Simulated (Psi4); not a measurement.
# CAM-B3LYP/6-31G(d) (spherical functions) run of C4H7ClO (2-chloroethyl vinyl ether)

What is the energy change on altering one bond length of C4H7ClO (2-chloroethyl vinyl ether) at CAM-B3LYP/6-31G* (spherical functions)? 

The calculation is run with Psi4 1.11.

1 further run of the same task is left out (set aside as unsound or not needed). Runs told in other sessions of the task aren't counted.

### 1 Starting point

C4H7ClO: 13 atoms, total charge 0, spin state singlet. As SMILES, `C=COCCCl`. The coordinates come from a PBE0-D4/def2-TZVP relaxation. This is one conformer, not always the lowest.

Bond lengths: C1–C2 1.328 Å, C2–O3 1.347 Å, O3–C4 1.410 Å, C4–C5 1.508 Å, C5–Cl6 1.776 Å, C1–H7 1.081 Å, C1–H8 1.081 Å, C2–H9 1.084 Å, C4–H10 1.096 Å, C4–H11 1.096 Å, C5–H12 1.089 Å, C5–H13 1.089 Å. Some angles: C1–C2–O3 127.8°, C2–O3–C4 116.6°, O3–C4–C5 106.6°, C4–C5–Cl6 109.5°, C1–C2–H9 122.1°, O3–C2–H9 110.1°, C2–C1–H7 118.6°, C2–C1–H8 123.7°, O3–C4–H10 110.5°, O3–C4–H11 110.5°.

### 2 The energy at CAM-B3LYP/6-31G(d) (spherical functions)

File c4h7clo.in:

```
memory 2200 mb

molecule {
  C
  C 1 R2
  O 2 R3 1 A3
  C 3 R4 2 A4 1 D4
  C 4 R5 3 A5 2 D5
  Cl 5 R6 4 A6 3 D6
  H 1 R7 2 A7 3 D7
  H 1 R8 7 A8 2 D8
  H 2 R9 1 A9 7 D9
  H 4 R10 3 A10 2 D10
  H 4 R11 10 A11 3 D11
  H 5 R12 4 A12 10 D12
  H 5 R13 12 A13 4 D13

  R2 = 1.328497
  R3 = 1.347404
  A3 = 127.84684
  R4 = 1.409717
  A4 = 116.59487
  D4 = 0.01267
  R5 = 1.508426
  A5 = 106.64119
  D5 = 179.9778
  R6 = 1.776037
  A6 = 109.52812
  D6 = 179.9999
  R7 = 1.08081
  A7 = 118.61499
  D7 = -179.98607
  R8 = 1.08131
  A8 = 117.71493
  D8 = -179.98633
  R9 = 1.084474
  A9 = 122.05259
  D9 = -0.00141
  R10 = 1.096142
  A10 = 110.4899
  D10 = 59.84273
  R11 = 1.096153
  A11 = 108.22001
  D11 = 121.09469
  R12 = 1.08884
  A12 = 111.11007
  D12 = 59.13502
  R13 = 1.088833
  A13 = 109.34007
  D13 = -123.0001
  symmetry c1
  no_reorient
  no_com
}

set basis 6-31G*
set puream true
set e_convergence 1e-09
set d_convergence 1e-08
set scf_type pk
set dft_radial_points 99
set dft_spherical_points 590

energy("cam-b3lyp")
```

Launch:

```bash
psi4 -i c4h7clo.in -o c4h7clo.out -n 1
```

c4h7clo.out:

```text
[...]
  Running in c1 symmetry.
[...]
  Nuclear repulsion =  277.781619639484916
[...]
  Multiplicity = 1
[...]
  Nalpha       = 28
  Nbeta        = 28
[...]
    Number of basis functions: 102
[...]
   @RKS iter   1:  -691.72643352858495   -4.58297e-01   5.52682e-03 DIIS/ADIIS
[...]
   @RKS iter  12:  -691.89484134459030   -9.09495e-12   4.90911e-09 DIIS
[...]
    Orbital Energies [Eh]
    ---------------------
    Doubly Occupied:
       1A   -101.593210     2A    -19.255269     3A    -10.320413
       4A    -10.316537     5A    -10.313416     6A    -10.238176
       7A     -9.526523     8A     -7.290785     9A     -7.280816
      10A     -7.280630    11A     -1.161242    12A     -0.954777
      13A     -0.855922    14A     -0.808206    15A     -0.719818
      16A     -0.653360    17A     -0.585336    18A     -0.582986
      19A     -0.552671    20A     -0.498707    21A     -0.489822
      22A     -0.479129    23A     -0.446806    24A     -0.411863
      25A     -0.411385    26A     -0.367596    27A     -0.364519
      28A     -0.293571
[...]
  @RKS Final Energy:  -691.89484134459030
   => Energetics <=
    Nuclear Repulsion Energy =            277.7816196394849158
    One-Electron Energy =               -1500.0207678206070341
    Two-Electron Energy =                 575.8065097908635153
    DFT Exchange-Correlation Energy =     -45.4622029543316941
    Empirical Dispersion Energy =           0.0000000000000000
    VV10 Nonlocal Energy =                  0.0000000000000000
    Total Energy =                       -691.8948413445903043
[...]
 Multipole Moments:
 ------------------------------------------------------------------------------------
     Multipole            Electronic (a.u.)      Nuclear  (a.u.)        Total (a.u.)
 ------------------------------------------------------------------------------------
 L = 1.  Multiply by 2.5417464519 to convert [e a0] to [Debye]
 Dipole X            :          0.0016875           -0.0016121            0.0000755
 Dipole Y            :         -8.6766912            9.1709465            0.4942553
 Dipole Z            :          2.8028505           -2.7514652            0.0513853
 Magnitude           :                                                    0.4969192
[...]
```

Run time: 49 s. Hardware: 1 thread of Intel Xeon Platinum 8259CL at 2.50GHz (Skylake/Cascade Lake), shared host; peak memory 1.1 GiB.

### 3 The distorted shape: energy and forces at CAM-B3LYP/6-31G(d) (spherical functions)

File c4h7clo.inp:

```
memory 2200 MB

molecule mol {
  C      2.164297    -0.298987     0.887879
  C      1.529477     0.726023     0.329969
  O      0.223827     0.814183     0.009029
  C     -0.574053    -0.312007     0.296059
  C     -1.975303     0.026893    -0.147781
  Cl    -3.050833    -1.347807     0.180459
  H      3.223627    -0.208097     1.082069
  H      1.680567    -1.226447     1.161839
  H      2.041077     1.645033     0.065829
  H     -0.554093    -0.532847     1.369539
  H     -0.203243    -1.192167    -0.241871
  H     -2.360893     0.888603     0.394759
  H     -2.020180     0.289730    -1.537940
  symmetry c1
  no_reorient
  no_com
}

set {
  puream true
  e_convergence 1e-09
  d_convergence 1e-08
  scf_type pk
  dft_radial_points 99
  dft_spherical_points 590
}

e, wfn = gradient('cam-b3lyp/6-31G*', return_wfn=True)
oeprop(wfn, 'MULLIKEN_CHARGES', 'DIPOLE', 'LOWDIN_CHARGES')
```

Launch:

```bash
psi4 c4h7clo.inp c4h7clo.out -n 1
```

c4h7clo.out:

```text
[...]
  Running in c1 symmetry.
[...]
  Nuclear repulsion =  276.375735559894338
[...]
  Multiplicity = 1
[...]
  Nalpha       = 28
  Nbeta        = 28
[...]
    Number of basis functions: 102
[...]
   @RKS iter   1:  -691.68636212694059   -5.55958e-01   5.49125e-03 DIIS/ADIIS
[...]
   @RKS iter  12:  -691.85666556462627   -1.00044e-11   7.11135e-09 DIIS
[...]
  @RKS Final Energy:  -691.85666556462627
   => Energetics <=
    Nuclear Repulsion Energy =            276.3757355598943377
    One-Electron Energy =               -1497.2014688204733375
    Two-Electron Energy =                 574.3581881659486044
    DFT Exchange-Correlation Energy =     -45.3891204699958237
    Empirical Dispersion Energy =           0.0000000000000000
    VV10 Nonlocal Energy =                  0.0000000000000000
    Total Energy =                       -691.8566655646262689
[...]
  -Total Gradient:
     Atom            X                  Y                   Z
    ------   -----------------  -----------------  -----------------
       1       -0.000968018481     0.000444379462    -0.000452389715
       2       -0.004270970447    -0.000826468503    -0.000747413845
       3        0.004500845079    -0.001450005749     0.000959921571
       4       -0.002074001445    -0.000295427758     0.007026181315
       5        0.004924085613    -0.013555882314     0.080358280114
       6        0.002562470476     0.002118274880     0.000554228811
       7       -0.001307676454     0.000589211877    -0.000498274328
       8       -0.000112999495     0.001078391852    -0.000432104779
       9       -0.000003151388    -0.000830021305     0.000366379443
      10        0.001036094881    -0.000133420801    -0.001111231873
      11       -0.000359128590     0.000468239400    -0.000435683632
      12        0.000434385371    -0.002253635019     0.005632441312
[...]
 Multipole Moments:
 ------------------------------------------------------------------------------------
     Multipole            Electronic (a.u.)      Nuclear  (a.u.)        Total (a.u.)
 ------------------------------------------------------------------------------------
 L = 1.  Multiply by 2.5417464519 to convert [e a0] to [Debye]
 Dipole X            :         78.6295169          -78.2349923            0.3945246
 Dipole Y            :         30.2650728          -30.0162492            0.2488236
 Dipole Z            :        -25.7118362           25.7588852            0.0470490
 Magnitude           :                                                    0.4688032
[...]
```

Wall time 72 s (1 thread of Intel Xeon Platinum 8259CL at 2.50GHz (Skylake/Cascade Lake), shared host); peak memory 1.1 GiB.

### 4 What came out

At CAM-B3LYP/6-31G* (spherical functions):

```
                                                          quantity          value
                                         first shape: total energy  -691.89484 Eh
                                        first shape: dipole moment         1.26 D
                                          first shape: HOMO energy       -7.99 eV
                                          first shape: LUMO energy        2.30 eV
                                        first shape: HOMO–LUMO gap       10.29 eV
                                     distorted shape: total energy  -691.85667 Eh
                                    distorted shape: dipole moment         1.19 D
                                      distorted shape: HOMO energy       -7.99 eV
                                      distorted shape: LUMO energy        2.00 eV
                                    distorted shape: HOMO–LUMO gap        9.99 eV
                         distorted shape: largest force on an atom     4.756 eV/Å
energy change with the C5–H13 bond stretched from 1.089 to 1.415 Å       1.039 eV
```

What this shows: With the C5–H13 bond stretched from 1.089 to 1.415 Å the energy rises by 1.04 eV (24 kcal/mol). The first shape isn't relaxed at this level, so the change isn't measured from a minimum. Mulliken charges (distorted shape) run from -0.44 on O3 to +0.21 on H12.
